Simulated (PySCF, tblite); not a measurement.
# C3H4O2, a complex of two parts: NMR shifts, interaction energy, infrared bands, spin-spin couplings and core binding energies, part 3 of 3

tblite 0.8.0 and PySCF 2.14.0. Atoms count from 0, parts from 1. The steps go on from the part before.

## 9. Spin-spin couplings: B3LYP/pcJ-1

The job: settings as JSON, then the geometry in Å.

```
{"job": {"kind": "j", "xc": "B3LYP", "basis": "pcJ-1"}, "charge": 0, "multiplicity": 1, "parts": [{"atoms": "0-2", "charge": 0, "multiplicity": 1}, {"atoms": "3-8", "charge": 0, "multiplicity": 1}]}
O     -1.253559    -0.411657    -0.474202
C     -0.174583    -0.135874    -0.151152
O      0.911608     0.130265     0.157121
C     -1.021012     1.236187     2.865984
C     -1.233664     2.243300     2.020638
H     -0.009741     0.934288     3.148504
H     -1.848688     0.678670     3.311122
H     -0.404692     2.803928     1.581568
H     -2.243093     2.550357     1.738970
```

Level: B3LYP/pcJ-1 indirect spin-spin coupling, non-relativistic, gas phase.

The program printed:

```text
coarse grid: 7912 points
cycle   1  E = -266.9667059808  dE =  6.096e-01  |g| = 9.544e-01  |ddm| = 2.469e+00
cycle   2  E = -266.6484596660  dE =  3.182e-01  |g| = 1.685e+00  |ddm| = 1.121e+00
cycle   3  E = -267.1294103759  dE = -4.810e-01  |g| = 8.759e-02  |ddm| = 7.076e-01
cycle   4  E = -267.1308834353  dE = -1.473e-03  |g| = 4.399e-02  |ddm| = 8.613e-02
cycle   5  E = -267.1312970786  dE = -4.136e-04  |g| = 1.289e-02  |ddm| = 2.961e-02
cycle   6  E = -267.1313195783  dE = -2.250e-05  |g| = 6.550e-03  |ddm| = 8.480e-03
cycle   7  E = -267.1313272357  dE = -7.657e-06  |g| = 7.970e-04  |ddm| = 3.361e-03
final grid: 77528 points
cycle   8  E = -267.1916801712  dE = -1.263e-04  |g| = 5.926e-03  |ddm| = 1.185e-02
cycle   9  E = -267.1916731358  dE =  7.035e-06  |g| = 8.433e-03  |ddm| = 6.694e-03
cycle  10  E = -267.1916856737  dE = -1.254e-05  |g| = 1.465e-03  |ddm| = 4.182e-03
cycle  11  E = -267.1916859309  dE = -2.572e-07  |g| = 8.396e-04  |ddm| = 1.045e-03
cycle  12  E = -267.1916860389  dE = -1.081e-07  |g| = 3.856e-04  |ddm| = 5.152e-04
cycle  13  E = -267.1916860666  dE = -2.766e-08  |g| = 9.060e-06  |ddm| = 1.857e-04
cycle  14  E = -267.1916860666  dE = -1.347e-11  |g| = 3.570e-06  |ddm| = 8.010e-06
converged SCF energy = -267.1916860666

Indirect spin-spin couplings (Hz)
  i      j    bonds     total        FC       PSO       DSO        SD
  0 O    1 C    1     18.964    17.046     5.091    -0.075    -3.099
  0 O    2 O    2      3.279    -6.823     3.515    -0.089     6.675
  1 C    2 O    1     18.863    16.805     5.145    -0.076    -3.011
  2 O    3 C   99     -0.195    -0.231     0.050    -0.008    -0.007
  2 O    5 H   99     -0.157    -0.147     0.059    -0.104     0.034
  3 C    4 C    1     78.059    84.091   -10.222     0.088     4.103
  3 C    5 H    1    167.312   166.049     0.375     0.511     0.377
  3 C    6 H    1    167.107   165.836     0.402     0.493     0.375
  3 C    7 H    2     -1.638     0.238    -1.260    -0.610    -0.006
  3 C    8 H    2     -1.677     0.192    -1.238    -0.625    -0.005
  4 C    5 H    2     -1.756     0.116    -1.258    -0.609    -0.005
  4 C    6 H    2     -1.602     0.269    -1.240    -0.625    -0.007
  4 C    7 H    1    166.696   165.419     0.390     0.514     0.373
  4 C    8 H    1    167.299   166.027     0.398     0.496     0.378
  5 H    6 H    2      3.325     2.912     3.719    -3.508     0.202
  5 H    7 H    3     12.747    13.273     0.287    -0.780    -0.032
  5 H    8 H    3     20.416    20.694     2.749    -3.312     0.285
  6 H    7 H    3     20.439    20.718     2.746    -3.310     0.285
  6 H    8 H    3     12.690    13.235     0.375    -0.883    -0.037
  7 H    8 H    2      3.257     2.838     3.709    -3.495     0.205

== part 1 alone, relaxed ==
coarse grid: 3264 points
cycle   1  E = -188.4045769273  dE =  6.312e-01  |g| = 9.126e-01  |ddm| = 1.755e+00
cycle   2  E = -188.0887454710  dE =  3.158e-01  |g| = 1.659e+00  |ddm| = 1.027e+00
cycle   3  E = -188.5479056881  dE = -4.592e-01  |g| = 3.862e-02  |ddm| = 6.706e-01
cycle   4  E = -188.5481136658  dE = -2.080e-04  |g| = 1.688e-02  |ddm| = 3.281e-02
cycle   5  E = -188.5481693452  dE = -5.568e-05  |g| = 1.850e-03  |ddm| = 1.031e-02
cycle   6  E = -188.5481697877  dE = -4.425e-07  |g| = 2.228e-04  |ddm| = 6.808e-04
final grid: 33624 points
cycle   7  E = -188.5921861340  dE = -8.182e-05  |g| = 5.702e-03  |ddm| = 7.004e-03
cycle   8  E = -188.5921767220  dE =  9.412e-06  |g| = 9.237e-03  |ddm| = 5.417e-03
cycle   9  E = -188.5921904173  dE = -1.370e-05  |g| = 5.427e-04  |ddm| = 3.770e-03
cycle  10  E = -188.5921904667  dE = -4.939e-08  |g| = 8.417e-05  |ddm| = 2.421e-04
cycle  11  E = -188.5921904673  dE = -6.446e-10  |g| = 6.221e-05  |ddm| = 6.438e-05
cycle  12  E = -188.5921904680  dE = -6.701e-10  |g| = 1.056e-05  |ddm| = 3.197e-05
converged SCF energy = -188.5921904680

Indirect spin-spin couplings (Hz)
  i      j    bonds     total        FC       PSO       DSO        SD
  0 O    1 C    1     20.034    17.973     5.146    -0.067    -3.018
  0 O    2 O    2      3.571    -6.750     3.592    -0.092     6.820
  1 C    2 O    1     20.033    17.972     5.146    -0.067    -3.018

== part 2 alone, relaxed ==
coarse grid: 4656 points
cycle   1  E = -78.5583533181  dE = -2.440e-02  |g| = 2.933e-01  |ddm| = 1.737e+00
cycle   2  E = -78.5538549810  dE =  4.498e-03  |g| = 3.239e-01  |ddm| = 4.544e-01
cycle   3  E = -78.5815878986  dE = -2.773e-02  |g| = 4.393e-03  |ddm| = 2.340e-01
cycle   4  E = -78.5815915929  dE = -3.694e-06  |g| = 5.379e-04  |ddm| = 3.306e-03
final grid: 43904 points
cycle   5  E = -78.5986265929  dE = -3.581e-05  |g| = 3.975e-03  |ddm| = 8.300e-03
cycle   6  E = -78.5986257711  dE =  8.218e-07  |g| = 4.353e-03  |ddm| = 5.646e-03
cycle   7  E = -78.5986306872  dE = -4.916e-06  |g| = 7.128e-05  |ddm| = 3.014e-03
cycle   8  E = -78.5986306876  dE = -4.180e-10  |g| = 1.057e-05  |ddm| = 3.756e-05
converged SCF energy = -78.5986306876

Indirect spin-spin couplings (Hz)
  i      j    bonds     total        FC       PSO       DSO        SD
  0 C    1 C    1     79.424    85.371   -10.193     0.068     4.178
  0 C    2 H    1    166.767   165.472     0.488     0.435     0.372
  0 C    3 H    1    166.764   165.470     0.488     0.435     0.372
  0 C    4 H    2     -1.651     0.231    -1.193    -0.680    -0.010
  0 C    5 H    2     -1.649     0.233    -1.193    -0.680    -0.010
  1 C    2 H    2     -1.650     0.232    -1.193    -0.680    -0.010
  1 C    3 H    2     -1.650     0.232    -1.193    -0.680    -0.010
  1 C    4 H    1    166.762   165.467     0.488     0.435     0.372
  1 C    5 H    1    166.772   165.477     0.488     0.435     0.372
  2 H    3 H    2      2.817     2.416     3.899    -3.707     0.209
  2 H    4 H    3     12.662    13.241     0.503    -1.042    -0.040
  2 H    5 H    3     20.505    20.807     2.885    -3.477     0.290
  3 H    4 H    3     20.505    20.808     2.885    -3.477     0.290
  3 H    5 H    3     12.660    13.239     0.504    -1.043    -0.040
  4 H    5 H    2      2.818     2.418     3.899    -3.707     0.209
```

Wall time 44 s (1 thread of Arm Neoverse N1, shared host); peak memory 0.8 GiB.

A choice of the couplings up to four bonds, sorted by the number of bonds; isotopes 13C, 1H, 17O:

```csv
pair,bonds,J (Hz),Fermi contact (Hz),dihedral (°)
C3–H5,1,167.3,166.0,–
C4–H8,1,167.3,166.0,–
C3–H6,1,167.1,165.8,–
C4–H7,1,166.7,165.4,–
C3–C4,1,78.1,84.1,–
O0–C1,1,19.0,17.0,–
C1–O2,1,18.9,16.8,–
H5–H6,2,3.3,2.9,–
O0–O2,2,3.3,-6.8,–
H7–H8,2,3.3,2.8,–
C4–H5,2,-1.8,0.1,–
C3–H8,2,-1.7,0.2,–
C3–H7,2,-1.6,0.2,–
C4–H6,2,-1.6,0.3,–
H6–H7,3,20.4,20.7,180
H5–H8,3,20.4,20.7,-180
H5–H7,3,12.7,13.3,0
H6–H8,3,12.7,13.2,0
```

Quadrupole couplings from the field gradients of the same density:

```csv
atom,isotope,eQq/h (MHz),η
O2,17O,-4.189,0.05
O0,17O,-4.125,0.04
```

Against the parts alone, each relaxed by itself:

```csv
pair,alone (Hz),in the cluster,change (Hz)
C3–C4,79.4,78.1,-1.4
C1–O2,20.0,18.9,-1.2
O0–C1,20.0,19.0,-1.1
C3–H5,166.8,167.3,+0.5
C4–H8,166.8,167.3,+0.5
H5–H6,2.8,3.3,+0.5
```

## 10. X-ray photoelectron lines: SCAN, X2C

Same as in step 9 but for these lines:

```diff
@@ -1,2 +1,2 @@
-{"job": {"kind": "j", "xc": "B3LYP", "basis": "pcJ-1"}, "charge": 0, "multiplicity": 1, "parts": [{"atoms": "0-2", "charge": 0, "multiplicity": 1}, {"atoms": "3-8", "charge": 0, "multiplicity": 1}]}
+{"job": {"kind": "xps", "holes": 3}, "charge": 0, "multiplicity": 1, "parts": [{"atoms": "0-2", "charge": 0, "multiplicity": 1}, {"atoms": "3-8", "charge": 0, "multiplicity": 1}]}
 O     -1.253559    -0.411657    -0.474202
```

Level: delta-SCF UKS SCAN, pcX-2 on the ionised atom, pcseg-1 elsewhere, spin-free X2C.

The program printed:

```text
ground state, core basis on atom 0 (O), 121 functions
  cycle   1  E = -267.04726820  |g| = 9.03e-01
  cycle   2  E = -266.66151494  |g| = 1.72e+00
  cycle   3  E = -267.18565681  |g| = 2.50e-01
  cycle   4  E = -267.19546992  |g| = 1.37e-01
  cycle   5  E = -267.19871627  |g| = 3.39e-02
  cycle   6  E = -267.19896962  |g| = 8.86e-03
  cycle   7  E = -267.19898427  |g| = 2.86e-03
  cycle   8  E = -267.19898508  |g| = 7.08e-04
  cycle   9  E = -267.19898595  |g| = 3.81e-04
  E(ground) = -267.20853068 Eh
hole in O 1s of atom 0
  cycle   1  E = -246.51983044  |g| = 2.22e+00
  cycle   2  E = -244.03143239  |g| = 2.93e+00
  cycle   3  E = -246.71287096  |g| = 1.14e+00
  cycle   4  E = -247.07798877  |g| = 8.05e-01
  cycle   5  E = -246.88461691  |g| = 7.40e-01
  cycle   6  E = -247.31314104  |g| = 9.14e-02
  cycle   7  E = -247.31860259  |g| = 3.46e-02
  cycle   8  E = -247.31900354  |g| = 1.49e-02
  cycle   9  E = -247.31908465  |g| = 6.44e-03
  cycle  10  E = -247.31910580  |g| = 2.08e-03
  cycle  11  E = -247.31910901  |g| = 4.19e-04
  E(ion) = -247.33087574 Eh   <S^2> = 0.7651   hole on atom = 1.000   binding energy = 540.899 eV
ground state, core basis on atom 1 (C), 121 functions
  cycle   1  E = -267.17626928  |g| = 9.55e-02
  cycle   2  E = -267.16916791  |g| = 2.06e-01
  cycle   3  E = -267.17712155  |g| = 3.62e-02
  cycle   4  E = -267.17725130  |g| = 2.69e-02
  cycle   5  E = -267.17738104  |g| = 8.13e-04
  cycle   6  E = -267.17737991  |g| = 1.42e-04
  E(ground) = -267.19178465 Eh
hole in C 1s of atom 1
  cycle   1  E = -255.75323305  |g| = 1.49e+00
  cycle   2  E = -250.64288679  |g| = 2.56e+00
  cycle   3  E = -252.93476182  |g| = 1.68e+00
  cycle   4  E = -256.13968490  |g| = 5.49e-01
  cycle   5  E = -255.13786489  |g| = 8.98e-01
  cycle   6  E = -256.22924753  |g| = 2.12e-01
  cycle   7  E = -256.21477814  |g| = 2.98e-01
  cycle   8  E = -256.24683409  |g| = 1.04e-01
  cycle   9  E = -256.25544148  |g| = 3.88e-02
  cycle  10  E = -256.08363972  |g| = 3.85e-01
  cycle  11  E = -256.09647462  |g| = 3.67e-01
  cycle  12  E = -256.09402796  |g| = 3.69e-01
  cycle  13  E = -256.08932157  |g| = 3.76e-01
  cycle  14  E = -256.08829952  |g| = 3.76e-01
  cycle  15  E = -256.09358154  |g| = 3.70e-01
  cycle  16  E = -256.08929542  |g| = 3.74e-01
  cycle  17  E = -256.09974881  |g| = 3.61e-01
  cycle  18  E = -256.10468186  |g| = 3.56e-01
  cycle  19  E = -256.10429264  |g| = 3.56e-01
  cycle  20  E = -256.10055480  |g| = 5.37e-01
  cycle  21  E = -256.21188676  |g| = 2.65e-01
  cycle  22  E = -256.23537233  |g| = 1.71e-01
  cycle  23  E = -256.10336095  |g| = 3.48e-01
  cycle  24  E = -256.11481040  |g| = 3.37e-01
  cycle  25  E = -256.11590906  |g| = 3.36e-01
  cycle  26  E = -256.10513724  |g| = 3.46e-01
  cycle  27  E = -256.10523061  |g| = 3.46e-01
  cycle  28  E = -256.10741814  |g| = 3.44e-01
  cycle  29  E = -256.10220291  |g| = 3.50e-01
  cycle  30  E = -256.10658735  |g| = 3.45e-01
  cycle  31  E = -256.24051601  |g| = 1.43e-01
  cycle  32  E = -256.24384369  |g| = 1.22e-01
  cycle  33  E = -256.24688188  |g| = 1.02e-01
  cycle  34  E = -256.07331005  |g| = 3.99e-01
  cycle  35  E = -256.05987821  |g| = 4.19e-01
  cycle  36  E = -256.07856261  |g| = 3.91e-01
  cycle  37  E = -256.07548540  |g| = 3.96e-01
  cycle  38  E = -256.07038693  |g| = 4.04e-01
  cycle  39  E = -256.08085910  |g| = 3.87e-01
  cycle  40  E = -256.08162552  |g| = 3.86e-01
  cycle  41  E = -256.09576777  |g| = 3.63e-01
  cycle  42  E = -256.24876297  |g| = 9.13e-02
  cycle  43  E = -256.24877462  |g| = 9.03e-02
  cycle  44  E = -256.24944610  |g| = 8.60e-02
  cycle  45  E = -256.25871394  |g| = 1.38e-02
  cycle  46  E = -256.17347061  |g| = 2.79e-01
  cycle  47  E = -256.12498097  |g| = 3.32e-01
  cycle  48  E = -256.14842214  |g| = 3.09e-01
  cycle  49  E = -256.15197513  |g| = 3.06e-01
  cycle  50  E = -256.14707213  |g| = 3.10e-01
hole again with damping 0.5
  cycle   1  E = -255.75323305  |g| = 1.49e+00
  cycle   2  E = -250.64288679  |g| = 2.56e+00
  cycle   3  E = -240.10498871  |g| = 3.29e+00
  cycle   4  E = -218.75867949  |g| = 5.65e+00
  cycle   5  E = -163.74215011  |g| = 5.79e+00
  cycle   6  E = -242.66260112  |g| = 3.70e+00
  cycle   7  E = -255.92860835  |g| = 9.03e-01
  cycle   8  E = -256.09149298  |g| = 6.58e-01
  cycle   9  E = -256.23930118  |g| = 1.93e-01
  cycle  10  E = -256.00267333  |g| = 5.38e-01
  cycle  11  E = -256.25010778  |g| = 8.86e-02
  cycle  12  E = -256.06629153  |g| = 4.09e-01
  cycle  13  E = -256.08676673  |g| = 3.76e-01
  cycle  14  E = -256.09255891  |g| = 3.67e-01
  cycle  15  E = -256.09367068  |g| = 3.66e-01
  cycle  16  E = -256.09183883  |g| = 3.68e-01
  cycle  17  E = -256.09197586  |g| = 3.68e-01
  cycle  18  E = -256.10455035  |g| = 3.54e-01
  cycle  19  E = -256.09692535  |g| = 3.62e-01
  cycle  20  E = -256.10250998  |g| = 3.55e-01
  cycle  21  E = -256.24029119  |g| = 1.42e-01
  cycle  22  E = -256.14895376  |g| = 3.11e-01
  cycle  23  E = -256.13682779  |g| = 3.23e-01
  cycle  24  E = -256.11509960  |g| = 3.46e-01
  cycle  25  E = -256.11533168  |g| = 3.45e-01
  cycle  26  E = -256.12175788  |g| = 3.40e-01
  cycle  27  E = -256.12690514  |g| = 3.35e-01
  cycle  28  E = -256.23359028  |g| = 1.64e-01
  cycle  29  E = -256.25758238  |g| = 4.00e-02
  cycle  30  E = -256.21246941  |g| = 2.13e-01
  cycle  31  E = -256.22725640  |g| = 1.78e-01
  cycle  32  E = -256.25240975  |g| = 8.15e-02
  cycle  33  E = -256.23811859  |g| = 1.43e-01
  cycle  34  E = -256.25867404  |g| = 1.41e-02
  cycle  35  E = -256.25874263  |g| = 1.03e-02
  cycle  36  E = -256.25752683  |g| = 3.48e-02
  cycle  37  E = -256.25779972  |g| = 3.01e-02
  cycle  38  E = -256.25269462  |g| = 7.86e-02
  cycle  39  E = -256.25688118  |g| = 4.39e-02
  cycle  40  E = -256.25803973  |g| = 2.80e-02
  cycle  41  E = -256.25884691  |g| = 4.30e-03
  cycle  42  E = -256.25886793  |g| = 1.27e-03
  cycle  43  E = -256.25886329  |g| = 2.75e-03
  cycle  44  E = -256.25887067  |g| = 1.49e-03
  cycle  45  E = -256.25887199  |g| = 1.34e-03
  cycle  46  E = -256.25887207  |g| = 1.69e-03
  cycle  47  E = -256.25887614  |g| = 4.88e-04
  E(ion) = -256.27269052 Eh   <S^2> = 0.9564   hole on atom = 1.000   binding energy = 297.124 eV
ground state, core basis on atom 4 (C), 121 functions
  cycle   1  E = -267.16920817  |g| = 6.49e-02
  cycle   2  E = -267.16857214  |g| = 6.61e-02
  cycle   3  E = -267.16921710  |g| = 3.29e-02
  cycle   4  E = -267.16944551  |g| = 5.76e-03
  cycle   5  E = -267.16945250  |g| = 2.10e-03
  cycle   6  E = -267.16945238  |g| = 7.11e-04
  cycle   7  E = -267.16945209  |g| = 2.18e-04
  E(ground) = -267.18268535 Eh
hole in C 1s of atom 4
  cycle   1  E = -255.91790983  |g| = 1.50e+00
  cycle   2  E = -255.32631254  |g| = 1.76e+00
  cycle   3  E = -256.38026184  |g| = 4.67e-01
  cycle   4  E = -256.44500697  |g| = 2.53e-01
  cycle   5  E = -256.47957627  |g| = 4.96e-02
  cycle   6  E = -256.47932444  |g| = 5.84e-02
  cycle   7  E = -256.48069041  |g| = 1.01e-02
  cycle   8  E = -256.48079475  |g| = 3.73e-03
  cycle   9  E = -256.48082735  |g| = 3.79e-03
  cycle  10  E = -256.48084152  |g| = 1.87e-03
  cycle  11  E = -256.48084838  |g| = 3.99e-04
  E(ion) = -256.49325007 Eh   <S^2> = 0.8020   hole on atom = 1.000   binding energy = 290.874 eV

== part 1 alone, relaxed ==
ground state, core basis on atom 0 (O), 73 functions
  cycle   1  E = -188.52156928  |g| = 8.54e-01
  cycle   2  E = -188.14054200  |g| = 1.69e+00
  cycle   3  E = -188.63768927  |g| = 2.09e-01
  cycle   4  E = -188.64321341  |g| = 1.33e-01
  cycle   5  E = -188.64649778  |g| = 1.43e-02
  cycle   6  E = -188.64652724  |g| = 5.02e-03
  cycle   7  E = -188.64653094  |g| = 5.88e-04
  cycle   8  E = -188.64653227  |g| = 5.32e-05
  E(ground) = -188.65127620 Eh
hole in O 1s of atom 0
  cycle   1  E = -167.96044779  |g| = 2.22e+00
  cycle   2  E = -166.96294220  |g| = 2.49e+00
  cycle   3  E = -168.18381926  |g| = 1.17e+00
  cycle   4  E = -168.62795987  |g| = 5.85e-01
  cycle   5  E = -168.74757730  |g| = 1.17e-01
  cycle   6  E = -168.75181966  |g| = 3.15e-02
  cycle   7  E = -168.75219362  |g| = 5.81e-03
  cycle   8  E = -168.75220762  |g| = 6.24e-04
  cycle   9  E = -168.75220688  |g| = 1.64e-04
  E(ion) = -168.75879519 Eh   <S^2> = 0.7638   hole on atom = 1.000   binding energy = 541.302 eV
ground state, core basis on atom 1 (C), 73 functions
  cycle   1  E = -188.62399022  |g| = 9.69e-02
  cycle   2  E = -188.61655444  |g| = 2.11e-01
  cycle   3  E = -188.62488981  |g| = 3.62e-02
  cycle   4  E = -188.62501702  |g| = 2.71e-02
  cycle   5  E = -188.62514946  |g| = 8.02e-04
  cycle   6  E = -188.62514912  |g| = 1.40e-04
  E(ground) = -188.63486293 Eh
hole in C 1s of atom 1
  cycle   1  E = -177.19534088  |g| = 1.49e+00
  cycle   2  E = -176.28835672  |g| = 2.06e+00
  cycle   3  E = -177.49507672  |g| = 7.53e-01
  cycle   4  E = -177.68386794  |g| = 1.29e-01
  cycle   5  E = -177.68895977  |g| = 2.93e-02
  cycle   6  E = -177.68923900  |g| = 6.94e-03
  cycle   7  E = -177.68915038  |g| = 1.71e-02
  cycle   8  E = -177.68926625  |g| = 1.67e-03
  cycle   9  E = -177.68927015  |g| = 6.18e-04
  cycle  10  E = -177.68927034  |g| = 1.25e-04
  E(ion) = -177.69898570 Eh   <S^2> = 0.7764   hole on atom = 1.000   binding energy = 297.580 eV

== part 2 alone, relaxed ==
ground state, core basis on atom 1 (C), 79 functions
  cycle   1  E = -78.54099680  |g| = 3.47e-01
  cycle   2  E = -78.52581778  |g| = 4.20e-01
  cycle   3  E = -78.57427127  |g| = 8.59e-03
  cycle   4  E = -78.57427887  |g| = 5.31e-03
  cycle   5  E = -78.57427926  |g| = 5.00e-03
  cycle   6  E = -78.57428661  |g| = 4.78e-04
  E(ground) = -78.57593408 Eh
hole in C 1s of atom 1
  cycle   1  E = -67.32865983  |g| = 1.50e+00
  cycle   2  E = -66.74259978  |g| = 1.75e+00
  cycle   3  E = -67.79053600  |g| = 4.64e-01
  cycle   4  E = -67.85489119  |g| = 2.49e-01
  cycle   5  E = -67.88910012  |g| = 3.46e-02
  cycle   6  E = -67.88968163  |g| = 7.19e-03
  cycle   7  E = -67.88976223  |g| = 3.50e-03
  cycle   8  E = -67.88979771  |g| = 2.32e-03
  cycle   9  E = -67.88981370  |g| = 6.95e-04
  cycle  10  E = -67.88981565  |g| = 2.81e-04
  E(ion) = -67.89091460 Eh   <S^2> = 0.7987   hole on atom = 1.000   binding energy = 290.754 eV
```

Wall time 71 s (1 thread of Arm Neoverse N1, shared host); peak memory 0.41 GiB.

The holes in one table. −ε is the ground-state orbital energy:

```csv
hole,stands for,environment,ΔSCF (eV),−ε (eV),⟨S²⟩
O1s on O0,O0,oxygen bonded to C,540.90,518.7,0.765
C1s on C1,C1,carbon bonded to 2 O,297.12 (doubtful),278.5,0.956
C1s on C4,C4,"carbon bonded to C, 2 H",290.87,273.8,0.802
```

Doubtful: the ion did not converge, its hole moved, or its ⟨S²⟩ is well above 0.75.

Against the parts alone, each relaxed by itself:

```csv
hole,alone (eV),in the cluster,change (eV)
O1s on O0,541.30,540.90,-0.40
C1s on C4,290.75,290.87,+0.12
```

## 11. Side by side

Energies in kcal/mol, with wall time:

```csv
run,counterpoise,BSSE,electrostatic,Pauli,orbital,dispersion,correlation,time
wB97M-D3(BJ)/def2-TZVPD,-1.76,0.08,-1.96,1.74,-0.46,-1.17,–,88 s
PBE0-D3(BJ)/def2-TZVPD,-1.81,0.07,-1.85,1.54,-0.53,-1.04,–,39 s
MP2/def2-TZVPD,-1.53,0.55,-2.28,2.72,-0.39,–,-2.13,13 s
```

## 12. What came out

The summary covers parts 1 to 3.

| quantity | value |
| --- | --- |
| binding energy (GFN2-xTB) | -1.35 kcal/mol |
| point group | C1 |
| rotational constants (main isotopes) | 8.05, 2.42, 2.12 GHz |
| shieldings of C, H, O (PBE0/pcSseg-2) | C3 47.6, C4 47.8, C1 51.3, H5 25.3, H7 25.3, H6 25.3, H8 25.4, O0 205.9 ppm and more |
| largest proton shift on binding | H5, +0.20 ppm |
| interaction energy, counterpoise (wB97M-D3(BJ)/def2-TZVPD) | -1.76 kcal/mol |
| superposition error | 0.08 kcal/mol |
| binding energy (with deformation) | -1.73 kcal/mol |
| strongest single infrared mode (PBE0-D3(BJ)/def2-SVPD) | 2499 cm⁻¹ |
| largest coupling of the table (B3LYP/pcJ-1) | $^{1}J$(C,H) C3–H5, 167.3 Hz |
| O1s binding energies, SCAN/pcX-2 (standing for 1 of 2 atoms) | O0 540.90 eV |
| C1s binding energies, SCAN/pcX-2 (standing for 1 of 3 atoms) | C4 290.87 eV |
| range of the interaction energy over the runs of this table | -1.81 to -1.53 kcal/mol |

In words: In the structure that the search hands on, at its xTB geometry, the leading contact, judged by the atoms' radii, is C1···C4 (inside the van der Waals sum, 3.25 Å). A later relaxation moves these distances. At PBE0/pcSseg-2: The widest tensor belongs to C1: span 350 ppm, with a paramagnetic part of -218 ppm. On binding (GIAO PBE0/pcSseg-2 NMR shielding, non-relativistic, gas phase), H5 moves most among the protons, 0.20 ppm downfield. Of the attraction, electrostatic 55 %, dispersion 33 %, orbital 13 %; Pauli repulsion takes back 1.74 kcal/mol. No mode is imaginary at PBE0-D3(BJ)/def2-SVPD; the softest lies at 20 cm⁻¹. In the run at B3LYP/pcJ-1, the largest coupling of the table is C3–H5, 167.3 Hz, of which the Fermi-contact term gives 166.0 Hz. Binding moves the O1s level of O0 by -0.40 eV. The interaction energy runs from -1.81 (PBE0-D3(BJ)/def2-TZVPD) to -1.53 kcal/mol (MP2/def2-TZVPD).
